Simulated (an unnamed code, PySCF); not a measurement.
Molecule: C$_{2}$BCl$_{2}$, charge 0, multiplicity 2. SMILES: ClB(C#[C])Cl
Geometry: optimised at B3LYP-D3(BJ)/def2-TZVP (unnamed code).

Wanted: enthalpy of formation at 298 K, in kcal/mol. Conventions: non-relativistic; no dispersion term unless named; spin-orbit terms left out; open shells spin-unrestricted. First-principles rows: single points at B3LYP-D3(BJ) geometries (unnamed code), with unscaled harmonic terms from B3LYP/6-31G* (unnamed code) at its own minima, enthalpies of formation by atomisation with measured atoms.

```
species       coefficient  E at BP86/def2-SVP (PySCF), Eh  E at PBE0/def2-TZVPD (unnamed code), Eh  H(298 K) - E, kcal/mol
------------  -----------  ------------------------------  ---------------------------------  ----------------------
[C]#CB(Cl)Cl           +1                     -1021.08596                        -1020.99584                   11.75
B atom                 -1                       -24.62165                          -24.61833                       -
C atom                 -2                       -37.80175                          -37.80543                       -
Cl atom                -2                      -460.03080                         -459.99797                       -
```

The atoms take no thermal term, since their enthalpies of formation at 0 K are used: the result is the sum of coefficient times E, plus the molecule's thermal term, plus number times (enthalpy of formation minus H(298) - H(0)) over the atoms. Measured values of the atoms (G2/97 table in ASE), kcal/mol:

```json
[
 {"atom": "B", "number": "1", "enthalpy of formation of the gas at 0 K": "136.20", "H(298) - H(0) of the element's standard state": "0.29"},
 {"atom": "C", "number": "2", "enthalpy of formation of the gas at 0 K": "169.98", "H(298) - H(0) of the element's standard state": "0.25"},
 {"atom": "Cl", "number": "2", "enthalpy of formation of the gas at 0 K": "28.59", "H(298) - H(0) of the element's standard state": "1.10"}
]
```

 1 Eh = 627.5095 kcal/mol.

**Question.** Work the quantity out at each level.

**Answer.** 
- BP86/def2-SVP: the sum of coefficient times E is -0.79921 Eh, or -501.51 kcal/mol; the thermal terms add 11.75; the atoms' measured terms add 530.35. Result: 40.6 kcal/mol.
- PBE0/def2-TZVPD: the sum of coefficient times E is -0.77071 Eh, or -483.63 kcal/mol; the thermal terms add 11.75; the atoms' measured terms add 530.35. Result: 58.5 kcal/mol.
